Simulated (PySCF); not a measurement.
Isomers of C5H10O.

All values: B3LYP/def2-SVPD (PySCF) at PBE0-D3(BJ)/def2-SVP geometries, gas phase, one conformer each. Core orbitals are frozen in the response; Δα² is half the sum of the squared differences of the principal polarisabilities.

(1) Rank by dipole moment, lowest first.
A. `[CH2:1]=[C:2]([CH2:3][CH3:4])[CH2:5][OH:6]` with C1–C2–C3–C4 98°, C1–C2–C5–O6 -12°, C2–C5–O6–H -58°
B. `[CH3:1][CH2:2][CH2:3][C:4]([CH3:5])=[O:6]` with C1–C2–C3–C4 179°, C2–C3–C4–C5 178°
C. `[CH3:1][CH2:2]/[CH:3]=[CH:4]/[O:5][CH3:6]` with C1–C2–C3–C4 -118°, C3–C4–O5–C6 -1°

(2) Rank by mean static polarisability, lowest first.
A. `[CH3:1][CH2:2]/[CH:3]=[CH:4]/[O:5][CH3:6]` with C1–C2–C3–C4 -118°, C3–C4–O5–C6 -1°
B. `[CH2:1]=[C:2]([CH2:3][CH3:4])[CH2:5][OH:6]` with C1–C2–C3–C4 98°, C1–C2–C5–O6 -12°, C2–C5–O6–H -58°
C. `CC(C)(C)C=O`

(3) Rank by polarisability anisotropy Δα, lowest first.
A. `[CH3:1][CH2:2]/[CH:3]=[CH:4]/[O:5][CH3:6]` with C1–C2–C3–C4 -118°, C3–C4–O5–C6 -1°
B. `CC(C)(C)C=O`
C. `[CH2:1]=[C:2]([CH2:3][CH3:4])[CH2:5][OH:6]` with C1–C2–C3–C4 98°, C1–C2–C5–O6 -12°, C2–C5–O6–H -58°
D. `[CH3:1][CH2:2][CH2:3][C:4]([CH3:5])=[O:6]` with C1–C2–C3–C4 179°, C2–C3–C4–C5 178°

Answers

(1) C (0.98 D), A (1.82 D), B (2.85 D).

(2) C (9.74 Å³), B (10.13 Å³), A (10.40 Å³).

(3) B (1.22 Å³), C (2.65 Å³), D (2.96 Å³), A (4.39 Å³).

All values together:

```csv
SMILES,μ (D),HOMO (eV),LUMO (eV),α (Å³),Δα (Å³),ΔSCF removal energy (eV)
C=C(CC)CO,1.82,-7.00,-0.06,10.13,2.65,9.25
CC/C=C/OC,0.98,-6.18,0.47,10.40,4.39,8.44
CCC(=O)CC,2.82,-7.00,-0.66,9.71,2.92,9.42
CC(C)(C)C=O,2.86,-7.16,-1.01,9.74,1.22,9.63
CCCC(C)=O,2.85,-7.02,-0.71,9.79,2.96,9.47
```

Conformers: `[CH2:1]=[C:2]([CH2:3][CH3:4])[CH2:5][OH:6]` with C1–C2–C3–C4 98°, C1–C2–C5–O6 -12°, C2–C5–O6–H -58°; `[CH3:1][CH2:2]/[CH:3]=[CH:4]/[O:5][CH3:6]` with C1–C2–C3–C4 -118°, C3–C4–O5–C6 -1°; `[CH3:1][CH2:2][C:3](=[O:4])[CH2:5][CH3:6]` with C1–C2–C3–O4 0°, C2–C3–C5–C6 -179°; `[CH3:1][CH2:2][CH2:3][C:4]([CH3:5])=[O:6]` with C1–C2–C3–C4 179°, C2–C3–C4–C5 178°.

Problem. By how much does the ΔSCF value exceed −ε(HOMO) over the species that have both?

Solution. By 2.25 to 2.47 eV, 2.37 eV on average, over 5 species.

Run times: 5 timed runs behind this (TDDFT B3LYP/def2-SVPD; inputs of 16 atoms) took 42 to 66 s of wall time each (median 62 s), on one thread of Arm Neoverse V2 (where recorded). Some hosts were shared with other jobs, which can slow a run.
